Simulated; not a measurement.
# H3N: relaxing the atoms and harmonic vibrations, part 2 of 2

Aim: for H3N, 6 runs in a chain (relaxing the atoms and harmonic vibrations).

CCSD(T) on Hartree-Fock, Gaussian basis aug-cc-pVTZ, and further levels as typed in the inputs. The steps go on from the part before.

**7. The log goes on**

Output, continued (excerpt; [...] marks lines left out):

```text
cycle  10  -6.82613250 eV  change    1.9e-6 eV  update   7.0e-7
[...]
perturbative correction -0.22246263 eV, -0.0081753509 hartree
[...]
1813 factors; integrals over basis functions are off by at most 1.7e-9 eV
mean field -1529.62605451 eV, -56.2127206853 hartree, gradient 2.6e-8 eV, S^2 0.000000; 0 other end points of the search recorded, 0 dependent functions left out
1 core orbitals not correlated: weight in the atoms' cores, before any rotation towards them, 1.000 or more for the frozen orbitals, at most 0.000 for the correlated occupied ones
reference -1529.62605451 eV, -56.2127206853 hartree; 4, 4 occupied and 110, 110 virtual orbitals, 1813 factors
second order -6.52417626 eV of doubles, -0.00000000 eV of singles
[...]
perturbative correction -0.22239712 eV, -0.0081729435 hartree
[...]
1813 factors; integrals over basis functions are off by at most 1.7e-9 eV
[...]
reference -1529.62420449 eV, -56.2126526983 hartree; 4, 4 occupied and 110, 110 virtual orbitals, 1813 factors
second order -6.52589492 eV of doubles, -0.00000000 eV of singles
[...]
cycle  20  -6.82740691 eV  change  -7.3e-10 eV  update  5.8e-10
[...]
perturbative correction -0.22267382 eV, -0.0081831120 hartree
[...]
WARN: phonons: modes at or below zero, which the zero-point energy, F, S and C_V leave out: 1, the lowest at -868.51 cm⁻¹. A minimum has none, and a first-order saddle one
Total energy: -1536.67430982 eV, -56.4717392908 hartree
Atom 0 at     0.000000     0.000000     0.000000 Å, force    -0.000000    -0.000000    -0.000001 eV/Å
Atom 1 at     0.000000     0.000000     0.997497 Å, force     0.000000    -0.000000     0.000129 eV/Å
Atom 2 at     0.000000    -0.863858    -0.498748 Å, force     0.000000    -0.000112    -0.000064 eV/Å
Atom 3 at     0.000000     0.863858    -0.498748 Å, force     0.000000     0.000112    -0.000064 eV/Å
Dipole moment:     0.000000     0.000000    -0.000000 e Å
Vibrations: -868.51 1581.96 1581.96 3626.30 3837.25 3837.26 cm⁻¹, zero-point energy 0.896699 eV
```

Run time: 3.3 min. Hardware: 4 threads of Intel Xeon Platinum 8259CL at 2.50GHz (Skylake/Cascade Lake), shared host; peak memory 1.6 GiB.

Harmonic frequencies from the force constants, with rigid motions projected out (i: imaginary):

```tsv
mode	cm⁻¹
1	869i
2	1582
3	1582
4	3627
5	3838
6	3838
```

**8. Relaxing the atoms: CCSD(T) on unrestricted Hartree-Fock, Gaussian basis aug-cc-pVTZ**

Contents of input.yaml:

```yaml
relax:
  f_tol: 0.001
  max_steps: 200
crystal:
  periodic: [false, false, false]
  atoms:
    - { symbol: "N", position_ang: [0.0, 0.0, 0.0] }
    - { symbol: H, position_ang: [0.0, 0.0, 1.055] }
    - { symbol: H, position_ang: [0.0, -0.913657, -0.5275] }
    - { symbol: H, position_ang: [0.0, 0.913657, -0.5275] }
magnetization:
  spin_polarized: true
  initial_magnetization: 2
basis:
  gaussian:
    orbitals: aug-cc-pVTZ
    occupation: { up: { A1: 4, B1: 1, B2: 1 }, down: { A1: 3, B2: 1 } }
hamiltonian:
  xc: hf
correlation:
  method: ccsd_t
output:
  orbitals: {}
```

Started as:

```sh
$ dft run input.yaml --threads 4 --pin off --max-ram 12288MiB --backend cpu --events-out ev --progress --plain --runs-dir out
```

What it wrote (excerpt; [...] marks lines left out):

```text
Warning: RAYON_NUM_THREADS=4 ignored (pool sized by the plan → 4); use --threads N
[...]
[... 1 set-up line as earlier in the session ...]
[...]
642 factors; integrals over basis functions are off by at most 1.2e-3 eV
[...]
mean field -1525.36424063 eV, -56.0561019141 hartree, gradient 2.0e-6 eV, S^2 2.009266; 0 other end points of the search recorded, 0 dependent functions left out
1 core orbitals not correlated: weight in the atoms' cores, before any rotation towards them, 1.000 or more for the frozen orbitals, at most 0.000 for the correlated occupied ones
reference -1525.36424063 eV, -56.0561019141 hartree; 5, 3 occupied and 109, 111 virtual orbitals, 642 factors
second order -5.37878086 eV of doubles, -0.00000000 eV of singles
cycle   1  -5.72049564 eV  change   -3.4e-1 eV  update   5.5e-2
[...]
perturbative correction -0.18510171 eV, -0.0068023624 hartree
[...]
1 core orbitals not correlated: weight in the atoms' cores, before any rotation towards them, 1.000 or more for the frozen orbitals, at most 0.000 for the correlated occupied ones
reference -1525.33906629 eV, -56.0551767743 hartree; 5, 3 occupied and 109, 111 virtual orbitals, 642 factors
second order -5.40349898 eV of doubles, -0.00000000 eV of singles
[...]
cycle  11  -5.92985763 eV  change   -3.0e-7 eV  update   4.0e-7
[...]
perturbative correction -0.18855395 eV, -0.0069292300 hartree
[...]
Total energy: -1531.45747788 eV, -56.2800242528 hartree
Atom 0 at    -0.000000     0.000000    -0.000000 Å, force    -0.000000    -0.000000     0.000000 eV/Å
Atom 1 at     0.000000     0.000000     1.064306 Å, force    -0.000000    -0.000000     0.000045 eV/Å
Atom 2 at     0.000000    -0.921716    -0.532153 Å, force    -0.000000    -0.000039    -0.000023 eV/Å
Atom 3 at     0.000000     0.921716    -0.532153 Å, force     0.000000     0.000039    -0.000023 eV/Å
Dipole moment:     0.000000     0.000000    -0.000000 e Å
```

It took 1.7 min on 4 threads of Intel Xeon Platinum 8259CL at 2.50GHz (Skylake/Cascade Lake), shared host; peak memory 1.7 GiB.

The steps of the relaxation:

| step | E - E(step 1) (eV) | largest force component (eV/Å) |
| --- | --- | --- |
| 1 | 0.0000 | 0.2411 |
| 2 | -0.0025 | 0.1187 |
| 3 | -0.0033 | 0.0036 |
| 4 | -0.0033 | 0.0000 |

Step 1 is the start.

Before: Bond lengths: N1–H2 1.055 Å, N1–H3 1.055 Å, N1–H4 1.055 Å. Angles: H2–N1–H3 120.0°, H2–N1–H4 120.0°, H3–N1–H4 120.0°.

After: Bond lengths: N1–H2 1.064 Å, N1–H3 1.064 Å, N1–H4 1.064 Å. Angles: H2–N1–H3 120.0°, H2–N1–H4 120.0°, H3–N1–H4 120.0°.

**9. Harmonic vibrations**

It takes the final geometry of step 8.

Contents of input.yaml:

```yaml
crystal:
  periodic: [false, false, false]
  atoms:
    - { symbol: "N", position_ang: [0.0, 0.0, -1.0e-08] }
    - { symbol: H, position_ang: [0.0, 0.0, 1.06430597] }
    - { symbol: H, position_ang: [0.0, -0.92171602, -0.53215298] }
    - { symbol: H, position_ang: [0.0, 0.92171601, -0.53215298] }
magnetization:
  spin_polarized: true
  initial_magnetization: 2
basis:
  gaussian:
    orbitals: aug-cc-pVTZ
    initial_orbitals: start.molden
    maximum_overlap: true
hamiltonian:
  xc: hf
correlation:
  method: ccsd_t
phonons: {}
```

Started as:

```sh
$ dft run input.yaml --threads 4 --pin off --max-ram 12288MiB --backend cpu --events-out ev --progress --plain --runs-dir out
```

What it wrote (excerpt; [...] marks lines left out):

```text
Warning: RAYON_NUM_THREADS=4 ignored (pool sized by the plan → 4); use --threads N
[...]
[... 1 set-up line as earlier in the session ...]
[...]
778 factors; integrals over basis functions are off by at most 4.5e-4 eV
[...]
mean field -1525.33906571 eV, -56.0551767529 hartree, gradient 6.1e-6 eV, S^2 2.009273; 0 other end points of the search recorded, 0 dependent functions left out
1 core orbitals not correlated: weight in the atoms' cores, before any rotation towards them, 1.000 or more for the frozen orbitals, at most 0.000 for the correlated occupied ones
reference -1525.33906571 eV, -56.0551767529 hartree; 5, 3 occupied and 109, 111 virtual orbitals, 778 factors
second order -5.40350960 eV of doubles, -0.00000000 eV of singles
cycle   1  -5.74290059 eV  change   -3.4e-1 eV  update   5.5e-2
[...]
perturbative correction -0.18855404 eV, -0.0069292333 hartree
[...]
778 factors; integrals over basis functions are off by at most 4.5e-4 eV
[...]
1 core orbitals not correlated: weight in the atoms' cores, before any rotation towards them, 1.000 or more for the frozen orbitals, at most 0.000 for the correlated occupied ones
reference -1525.33755276 eV, -56.0551211530 hartree; 5, 3 occupied and 109, 111 virtual orbitals, 778 factors
second order -5.40480050 eV of doubles, -0.00000000 eV of singles
[...]
perturbative correction -0.18873442 eV, -0.0069358619 hartree
[...]
778 factors; integrals over basis functions are off by at most 4.5e-4 eV
[...]
mean field -1525.34051325 eV, -56.0552299490 hartree, gradient 3.4e-6 eV, S^2 2.009273; 0 other end points of the search recorded, 0 dependent functions left out
1 core orbitals not correlated: weight in the atoms' cores, before any rotation towards them, 1.000 or more for the frozen orbitals, at most 0.000 for the correlated occupied ones
reference -1525.34051325 eV, -56.0552299490 hartree; 5, 3 occupied and 109, 111 virtual orbitals, 778 factors
second order -5.40222731 eV of doubles, -0.00000000 eV of singles
[...]
cycle   6  -5.92851453 eV  change    2.3e-4 eV  update   2.0e-4
```

**10. More of the same log**

The log, continued (excerpt; [...] marks lines left out):

```text
cycle   7  -5.92853529 eV  change   -2.1e-5 eV  update   6.1e-5
[...]
perturbative correction -0.18837458 eV, -0.0069226382 hartree
[...]
778 factors; integrals over basis functions are off by at most 4.5e-4 eV
[...]
mean field -1525.34122449 eV, -56.0552560866 hartree, gradient 3.8e-6 eV, S^2 2.009273; 0 other end points of the search recorded, 0 dependent functions left out
1 core orbitals not correlated: weight in the atoms' cores, before any rotation towards them, 1.000 or more for the frozen orbitals, at most 0.000 for the correlated occupied ones
reference -1525.34122449 eV, -56.0552560866 hartree; 5, 3 occupied and 109, 111 virtual orbitals, 778 factors
second order -5.40158455 eV of doubles, -0.00000000 eV of singles
[...]
perturbative correction -0.18828466 eV, -0.0069193335 hartree
[...]
778 factors; integrals over basis functions are off by at most 4.5e-4 eV
[...]
reference -1525.33814076 eV, -56.0551427616 hartree; 5, 3 occupied and 109, 111 virtual orbitals, 778 factors
second order -5.40430145 eV of doubles, -0.00000000 eV of singles
[...]
cycle  11  -5.93065470 eV  change   -1.5e-7 eV  update   4.5e-7
[...]
perturbative correction -0.18866467 eV, -0.0069332988 hartree
[...]
Total energy: -1531.45747465 eV, -56.2800241343 hartree
Atom 0 at     0.000000     0.000000    -0.000000 Å, force    -0.000000     0.000000    -0.000000 eV/Å
Atom 1 at     0.000000     0.000000     1.064306 Å, force    -0.000000    -0.000000     0.000039 eV/Å
Atom 2 at     0.000000    -0.921716    -0.532153 Å, force     0.000000    -0.000034    -0.000020 eV/Å
Atom 3 at     0.000000     0.921716    -0.532153 Å, force     0.000000     0.000034    -0.000020 eV/Å
Dipole moment:     0.000000    -0.000000    -0.000000 e Å
Vibrations: 906.49 1196.63 1196.63 2592.30 2619.95 2619.96 cm⁻¹, zero-point energy 0.690094 eV
Checks for a lower state left out: starts, cluster_reference, orbital_swaps, neighbouring_geometries, increment
```

Wall time 3.2 min (4 threads of Intel Xeon Platinum 8259CL at 2.50GHz (Skylake/Cascade Lake), shared host); peak memory 1.9 GiB.

Harmonic frequencies from the force constants, with rigid motions projected out (i: imaginary):

```tsv
mode	cm⁻¹
1	907
2	1197
3	1197
4	2593
5	2620
6	2620
```

**11. Summary of results**

This closing draws on all 2 parts.

| step | level | set | energy above the lowest (eV) | charge | 2S+1 typed | ⟨S²⟩ | dipole (D) | time |
| --- | --- | --- | --- | --- | --- | --- | --- | --- |
| 2 | CCSD(T) on Hartree-Fock, Gaussian basis aug-cc-pVTZ | A | 0.000 | 0 | 1 | 0.00 | 1.52 | 2 min |
| 3 | CCSD(T) on Hartree-Fock, Gaussian basis aug-cc-pVTZ | A | 0.000 | 0 | 1 | 0.00 | 1.52 | 5.8 min |
| 5 | CCSD(T) on Hartree-Fock, Gaussian basis aug-cc-pVTZ | A | 0.240 | 0 | 1 | 0.00 | 0.00 | 98 s |
| 6 | CCSD(T) on Hartree-Fock, Gaussian basis aug-cc-pVTZ | A | 0.240 | 0 | 1 | 0.00 | 0.00 | 3.3 min |
| 8 | CCSD(T) on unrestricted Hartree-Fock, Gaussian basis aug-cc-pVTZ | B | n/a | 0 | 3 | 2.01 | 0.00 | 1.7 min |
| 9 | CCSD(T) on unrestricted Hartree-Fock, Gaussian basis aug-cc-pVTZ | C | n/a | 0 | 3 | 2.01 | 0.00 | 3.2 min |

Energies compare only among runs of one formula, size, charge, level and basis; each such set counts from its lowest member. The letters name the sets, whose settings differ as the inputs show.

```
                     quantity              value
harmonic frequencies (step 3)  1063 to 3593 cm⁻¹
   zero-point energy (step 3)           0.933 eV
harmonic frequencies (step 6)  -869 to 3838 cm⁻¹
   zero-point energy (step 6)           0.897 eV
harmonic frequencies (step 9)   907 to 2620 cm⁻¹
   zero-point energy (step 9)           0.690 eV
```

The inputs of step 8 type the occupation by symmetry, which holds a chosen state, often an excited one: rows differ by state, as the inputs show, and not by level alone. In step 3 all modes are real: a minimum. In step 6 one mode is imaginary: a first-order saddle point. In step 9 all modes are real: a minimum.
